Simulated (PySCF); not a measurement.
A geometry optimisation, step by step.

C4H9NO.
Bonds: C1–C2, C2–C3, C2–C4, C4–N5, C4–O6 (double). Hydrogens: H7, H8, H9 on C1; H10 on C2; H11, H12, H13 on C3; H14, H15 on N5.

Method: PySCF 2.14.0, PBE0-D3(BJ)/def2-SVP geometry optimisation, gas phase; density fitting, grid level 1; the optimiser is geomeTRIC in internal coordinates, started from an MMFF94s structure with every atom displaced at random (about 0.03 Å). 10 of its 16 geometries are shown. The frame can shift and turn from step to step; on so coarse a grid that alone can change the energy by a few meV, and forces under 0.02 eV/Å are noise.

Step 0: E = -7817.2701 eV, largest atomic force 7.340 eV/Å
```
atom  x, y, z in Å  |  force x, y, z in eV/Å
C1     -0.615   -1.363    0.085   -4.086   4.999  -0.708
C2     -0.088    0.077   -0.195   -0.036   0.233   1.635
C3     -1.231    1.115   -0.453    2.811   0.866   2.775
C4      0.920    0.510    0.965   -6.614   3.182   0.102
N5      1.973   -0.224    1.058    3.334  -0.241   2.198
O6      0.544    1.411    1.764    1.840  -2.132  -1.708
H7     -1.240   -1.296    0.994    0.015  -0.206  -0.138
H8     -1.280   -1.574   -0.770    0.158  -0.590   0.208
H9      0.097   -2.033    0.238    3.631  -3.545   0.465
H10     0.548    0.033   -1.057    0.448  -0.044  -1.218
H11    -1.804    0.842   -1.271   -1.257  -0.591  -2.241
H12    -0.724    2.116   -0.590   -0.702  -0.774  -0.100
H13    -1.922    1.235    0.410    0.453  -0.204  -0.114
H14     2.554    0.046    1.871   -0.075  -0.628  -0.754
H15     2.235   -0.973    0.454    0.081  -0.327  -0.404
```

Step 2: E = -7818.1283 eV, largest atomic force 0.852 eV/Å
```
atom  x, y, z in Å  |  force x, y, z in eV/Å
C1     -0.757   -1.282    0.131    0.408  -0.305   0.115
C2     -0.110    0.066   -0.200    0.400  -0.364  -0.084
C3     -1.143    1.157   -0.411   -0.093   0.071  -0.058
C4      0.900    0.494    0.862    0.414  -0.009   0.466
N5      2.008   -0.290    1.097   -0.710   0.058  -0.467
O6      0.736    1.511    1.499   -0.040   0.296   0.208
H7     -1.344   -1.214    1.060    0.014   0.026  -0.002
H8     -1.442   -1.584   -0.676    0.019  -0.045   0.001
H9     -0.006   -2.098    0.274   -0.366   0.392  -0.117
H10     0.483   -0.052   -1.128   -0.079  -0.062  -0.065
H11    -1.818    0.903   -1.246    0.087  -0.015   0.075
H12    -0.662    2.121   -0.626   -0.026  -0.027  -0.001
H13    -1.752    1.296    0.496    0.039  -0.006  -0.010
H14     2.662    0.021    1.802   -0.061   0.030  -0.024
H15     2.214   -1.125    0.570   -0.007  -0.041  -0.036
```

Step 3: E = -7818.1450 eV, largest atomic force 0.927 eV/Å
```
atom  x, y, z in Å  |  force x, y, z in eV/Å
C1     -0.712   -1.269    0.155   -0.183   0.021  -0.045
C2     -0.076    0.080   -0.189   -0.384   0.128  -0.214
C3     -1.130    1.149   -0.418    0.020   0.065  -0.010
C4      0.885    0.536    0.893   -0.240   0.026   0.072
N5      1.942   -0.310    1.054    0.115   0.713   0.582
O6      0.695    1.546    1.552    0.512  -0.689  -0.199
H7     -1.308   -1.197    1.080    0.021   0.046  -0.040
H8     -1.384   -1.606   -0.652    0.022   0.087   0.044
H9      0.024   -2.063    0.308    0.188  -0.142   0.029
H10     0.521   -0.037   -1.112   -0.004  -0.046  -0.024
H11    -1.790    0.876   -1.249   -0.104  -0.065  -0.136
H12    -0.670    2.122   -0.643   -0.013  -0.033   0.027
H13    -1.746    1.279    0.483    0.015   0.029   0.017
H14     2.619   -0.060    1.764    0.074  -0.144  -0.052
H15     2.098   -1.122    0.479   -0.039   0.003  -0.050
```

Step 5: E = -7818.1739 eV, largest atomic force 0.099 eV/Å
```
atom  x, y, z in Å  |  force x, y, z in eV/Å
C1     -0.728   -1.272    0.150    0.017  -0.022   0.017
C2     -0.091    0.075   -0.195    0.030   0.004  -0.013
C3     -1.139    1.151   -0.424   -0.004  -0.005  -0.006
C4      0.889    0.516    0.893    0.001  -0.082  -0.052
N5      1.967   -0.296    1.070   -0.051   0.038  -0.021
O6      0.721    1.513    1.563   -0.027   0.075   0.059
H7     -1.315   -1.195    1.078    0.001   0.001   0.004
H8     -1.409   -1.594   -0.653   -0.010   0.000   0.000
H9      0.017   -2.071    0.294   -0.010   0.018  -0.009
H10     0.501   -0.050   -1.121    0.006  -0.012   0.008
H11    -1.805    0.872   -1.255    0.000   0.000   0.007
H12    -0.673    2.119   -0.655    0.000   0.000  -0.007
H13    -1.749    1.295    0.480    0.008   0.004   0.000
H14     2.637   -0.034    1.781    0.043  -0.035   0.006
H15     2.144   -1.107    0.497   -0.003   0.017   0.008
```

Step 7: E = -7818.1758 eV, largest atomic force 0.042 eV/Å
```
atom  x, y, z in Å  |  force x, y, z in eV/Å
C1     -0.727   -1.273    0.158   -0.017   0.013  -0.003
C2     -0.090    0.074   -0.193   -0.014   0.007  -0.004
C3     -1.137    1.148   -0.431    0.004  -0.001  -0.006
C4      0.882    0.518    0.900   -0.019   0.036   0.010
N5      1.968   -0.285    1.064    0.030  -0.003   0.004
O6      0.700    1.505    1.582    0.005  -0.038  -0.008
H7     -1.311   -1.191    1.088    0.004  -0.001   0.003
H8     -1.411   -1.596   -0.641   -0.002   0.003   0.004
H9      0.018   -2.069    0.302    0.011  -0.011   0.002
H10     0.506   -0.057   -1.116    0.007  -0.007   0.006
H11    -1.806    0.862   -1.257   -0.003  -0.003   0.002
H12    -0.671    2.113   -0.673   -0.002  -0.001  -0.007
H13    -1.743    1.301    0.474    0.004   0.003   0.002
H14     2.643   -0.042    1.776   -0.010   0.007  -0.001
H15     2.146   -1.083    0.473    0.001  -0.004  -0.003
```

Step 8: E = -7818.1777 eV, largest atomic force 0.080 eV/Å
```
atom  x, y, z in Å  |  force x, y, z in eV/Å
C1     -0.732   -1.274    0.173   -0.019   0.028  -0.011
C2     -0.090    0.067   -0.192   -0.015  -0.003   0.014
C3     -1.134    1.142   -0.445    0.006   0.005  -0.005
C4      0.873    0.514    0.909   -0.041   0.067   0.020
N5      1.978   -0.264    1.050    0.069  -0.031   0.006
O6      0.664    1.478    1.617    0.006  -0.053  -0.031
H7     -1.309   -1.183    1.107    0.005  -0.004   0.004
H8     -1.426   -1.598   -0.619    0.006  -0.003   0.003
H9      0.011   -2.072    0.315    0.004  -0.012   0.007
H10     0.510   -0.077   -1.109    0.004   0.000   0.002
H11    -1.810    0.843   -1.259    0.000  -0.001   0.004
H12    -0.664    2.099   -0.711   -0.001  -0.001  -0.008
H13    -1.729    1.318    0.463   -0.002  -0.001   0.002
H14     2.649   -0.029    1.770   -0.023   0.018  -0.002
H15     2.175   -1.039    0.435    0.000  -0.010  -0.005
```

Step 10: E = -7818.1828 eV, largest atomic force 0.034 eV/Å
```
atom  x, y, z in Å  |  force x, y, z in eV/Å
C1     -0.764   -1.280    0.235   -0.004   0.017  -0.003
C2     -0.095    0.033   -0.183    0.005  -0.017   0.024
C3     -1.114    1.114   -0.496    0.003   0.021  -0.001
C4      0.840    0.493    0.935    0.014  -0.018   0.001
N5      2.027   -0.170    0.992    0.020   0.015  -0.010
O6      0.537    1.351    1.738   -0.021  -0.022  -0.015
H7     -1.316   -1.145    1.178   -0.006   0.005  -0.005
H8     -1.482   -1.611   -0.531    0.015  -0.011  -0.006
H9     -0.031   -2.087    0.386   -0.006   0.004   0.013
H10     0.521   -0.163   -1.079   -0.013   0.006  -0.009
H11    -1.825    0.770   -1.263    0.000   0.003   0.000
H12    -0.629    2.032   -0.859    0.006  -0.002  -0.001
H13    -1.670    1.381    0.414   -0.009  -0.008   0.004
H14     2.673    0.062    1.735    0.002   0.005   0.002
H15     2.297   -0.855    0.303   -0.005   0.001   0.006
```

Step 12: E = -7818.1847 eV, largest atomic force 0.065 eV/Å
```
atom  x, y, z in Å  |  force x, y, z in eV/Å
C1     -0.775   -1.286    0.234   -0.021   0.001   0.007
C2     -0.096    0.021   -0.178   -0.001   0.005  -0.031
C3     -1.106    1.111   -0.496   -0.003  -0.006   0.008
C4      0.832    0.478    0.945   -0.003   0.015  -0.048
N5      2.040   -0.146    0.982   -0.015   0.047   0.029
O6      0.503    1.312    1.763    0.033  -0.014   0.055
H7     -1.352   -1.137    1.160   -0.009  -0.001  -0.008
H8     -1.469   -1.629   -0.548   -0.001  -0.001  -0.007
H9     -0.048   -2.091    0.419    0.020  -0.001   0.007
H10     0.524   -0.170   -1.074   -0.010  -0.027   0.001
H11    -1.811    0.778   -1.272    0.001  -0.003  -0.007
H12    -0.609    2.027   -0.848   -0.011   0.003   0.005
H13    -1.672    1.374    0.410    0.010   0.001  -0.010
H14     2.682    0.098    1.724    0.008  -0.019   0.002
H15     2.325   -0.815    0.283   -0.001   0.000  -0.004
```

Step 13: E = -7818.1866 eV, largest atomic force 0.087 eV/Å
```
atom  x, y, z in Å  |  force x, y, z in eV/Å
C1     -0.784   -1.290    0.236   -0.018  -0.022   0.027
C2     -0.095    0.013   -0.173   -0.001   0.072  -0.049
C3     -1.100    1.107   -0.499    0.007  -0.031   0.005
C4      0.824    0.468    0.958   -0.013  -0.013   0.013
N5      2.051   -0.116    0.970    0.014   0.012  -0.014
O6      0.471    1.261    1.807    0.014   0.017   0.023
H7     -1.394   -1.127    1.138   -0.005  -0.007  -0.006
H8     -1.447   -1.651   -0.565   -0.007   0.009  -0.005
H9     -0.060   -2.087    0.462    0.020   0.001  -0.001
H10     0.528   -0.179   -1.065   -0.001  -0.039   0.012
H11    -1.795    0.777   -1.286    0.001  -0.003  -0.003
H12    -0.596    2.022   -0.842   -0.015   0.008   0.003
H13    -1.678    1.365    0.400    0.013   0.007  -0.002
H14     2.695    0.120    1.714   -0.023  -0.005   0.009
H15     2.347   -0.759    0.251    0.013  -0.005  -0.011
```

Step 15: E = -7818.1877 eV, largest atomic force under 0.02 eV/Å
```
atom  x, y, z in Å  |  force x, y, z in eV/Å
C1     -0.785   -1.291    0.242    0.002  -0.008   0.001
C2     -0.096    0.011   -0.172   -0.004   0.014   0.006
C3     -1.101    1.102   -0.503    0.000  -0.005  -0.008
C4      0.821    0.467    0.961    0.005   0.001   0.002
N5      2.058   -0.099    0.960    0.003   0.004  -0.007
O6      0.463    1.244    1.822   -0.005  -0.010  -0.007
H7     -1.406   -1.125    1.136    0.004   0.003   0.003
H8     -1.438   -1.660   -0.563    0.000  -0.001   0.003
H9     -0.057   -2.082    0.481   -0.004   0.002  -0.003
H10     0.528   -0.193   -1.061    0.004   0.000   0.003
H11    -1.797    0.767   -1.287   -0.004   0.000   0.004
H12    -0.602    2.018   -0.851    0.003  -0.002  -0.004
H13    -1.676    1.364    0.396    0.000   0.001   0.003
H14     2.691    0.125    1.716    0.000   0.003   0.000
H15     2.364   -0.725    0.230   -0.003  -0.002   0.005
```

Task: Summarise the path.

Result: The energy falls by 0.9176 eV from step 0 to step 15; nine tenths of that is first reached at step 2. It falls at every step. The largest force goes from 7.340 to under 0.02 eV/Å. Among the bonds C1–H9 changes most, from 0.989 to 1.101 Å; the atoms move by 0.190 Å rms after alignment.

Task: Follow the three bonds and two angles with the largest change from start to end.

Result: 
| step | E above end (eV) | largest force (eV/Å) | C1–H9 (Å) | C4–N5 (Å) | C2–C4 (Å) | H8–C1–H9 (°) | C4–N5–H14 (°) |
| --- | --- | --- | --- | --- | --- | --- | --- |
| 0 | 0.9176 | 7.340 | 0.989 | 1.287 | 1.596 | 115.2 | 111.6 |
| 1 | 0.1306 | 2.184 | 1.148 | 1.388 | 1.543 | 110.2 | 118.0 |
| 2 | 0.0593 | 0.852 | 1.118 | 1.377 | 1.527 | 108.2 | 117.7 |
| 3 | 0.0427 | 0.927 | 1.094 | 1.364 | 1.517 | 106.9 | 116.6 |
| 4 | 0.0148 | 0.145 | 1.100 | 1.362 | 1.531 | 107.5 | 119.4 |
| 5 | 0.0137 | 0.099 | 1.101 | 1.362 | 1.529 | 107.6 | 117.5 |
| 6 | 0.0126 | 0.022 | 1.100 | 1.361 | 1.528 | 107.6 | 118.2 |
| 7 | 0.0118 | 0.042 | 1.100 | 1.360 | 1.529 | 107.6 | 118.4 |
| 8 | 0.0100 | 0.080 | 1.100 | 1.360 | 1.529 | 107.8 | 118.7 |
| 9 | 0.0083 | 0.069 | 1.100 | 1.360 | 1.529 | 107.9 | 118.6 |
| 10 | 0.0049 | 0.034 | 1.101 | 1.360 | 1.528 | 108.1 | 118.5 |
| 11 | 0.0044 | 0.053 | 1.100 | 1.361 | 1.528 | 108.0 | 118.5 |
| 12 | 0.0029 | 0.065 | 1.100 | 1.360 | 1.527 | 108.0 | 118.2 |
| 13 | 0.0011 | 0.087 | 1.100 | 1.360 | 1.527 | 108.0 | 118.7 |
| 14 | 0.0003 | 0.063 | 1.101 | 1.360 | 1.528 | 108.0 | 118.3 |
| 15 | 0.0000 | under 0.02 | 1.101 | 1.360 | 1.527 | 108.1 | 118.5 |

The cost below is that of the whole optimisation. On Arm Neoverse V2, one thread, no GPU, shared host, this took 84 s wall and 0.55 GiB of memory at its peak.
